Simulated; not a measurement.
System: fcc Ca. Method: PBE (plane waves, PAW).

A relaxed, unreconstructed slab of the (100) face has 6 atoms, two equal faces of 15.271 Å² each and an energy of -10900.2929 eV. A bulk cell of 2 atoms with the same orientation and in-plane k mesh has -3633.7231 eV. Energies are extrapolated to zero smearing.

Numerical settings: plane-wave cutoff 500 eV, 14×14×1 k mesh (along the axes of the cell as run), Fermi–Dirac smearing 0.1 eV, scalar-relativistic PAW data made under PBE.

Worked out: γ = (E_slab − N E_bulk per atom)/2A = [-10900.2929 − 6 × (-3633.7231/2)]/(2 × 15.271) = 0.0287 eV/Å². With 16.022 J/m² per eV/Å² this is 0.46 J/m², or 0.44 eV per surface cell and face.
